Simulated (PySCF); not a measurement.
**Computed NMR parameters against published values**

Geometry (Å), atoms numbered from 1 in this order:
```xyz
13

C     1.8196    0.7316    0.0669
C     1.6139   -0.3852    0.7452
S     0.2853   -1.5165    0.6255
C    -0.8452   -0.7661   -0.5965
C    -1.6717    0.3574    0.0007
H     1.1466    1.1034   -0.6851
H     2.7002    1.3229    0.2491
H     2.3142   -0.7326    1.4898
H    -0.2447   -0.4338   -1.4422
H    -1.4816   -1.5895   -0.9195
H    -2.3342    0.7747   -0.7556
H    -1.0307    1.1503    0.3799
H    -2.2761   -0.0161    0.8241
```

Computational details: coordinates at the GFN2-xTB level, shieldings: GIAO PBE0/pcSseg-1, in PySCF (relativity neglected, equivalent nuclei averaged, single conformer, no solvent).

Reference values: estimated from measurements, as parent shift plus tabulated substituent increment (solution, not stated per compound (mostly CDCl3 or CCl4); Pretsch, Buehlmann, Badertscher, Structure Determination of Organic Compounds, 4th ed. (2009)).
```tsv
atoms	quantity	reference	computed	computed, scaled
C2	δ 13C	132.3	141.3	131.8
C1	δ 13C	110.5	108.3	103.4
```

Computed shifts are σ(ref) − σ with the named reference compound (TMS for H and C) calculated as an isolated molecule at the same level. The measured values may be among those fitted. Shieldings were converted by linear fits to measured shifts (mostly CDCl3, TMS scale, for H and C): 13C: δ = 179.97 − 0.974σ -3.8 per attached S (rms 2.1 ppm, 958 shifts, 2.3 ppm with the 13 outliers that the fit left out). Occasional misses reach two or three times the rms, and more in compound classes unlike the fitted ones.

How far are the unscaled 13C shifts from the references?

Results:

Mean signed difference +3.40 ppm, mean absolute 5.60 ppm over 2 comparisons; the largest is +9.0 ppm at C2 (alkene CH).

The PBE0/pcSseg-1 NMR shielding run behind this (13 atoms in its input) took 12 s of wall time on one thread (processor not recorded).
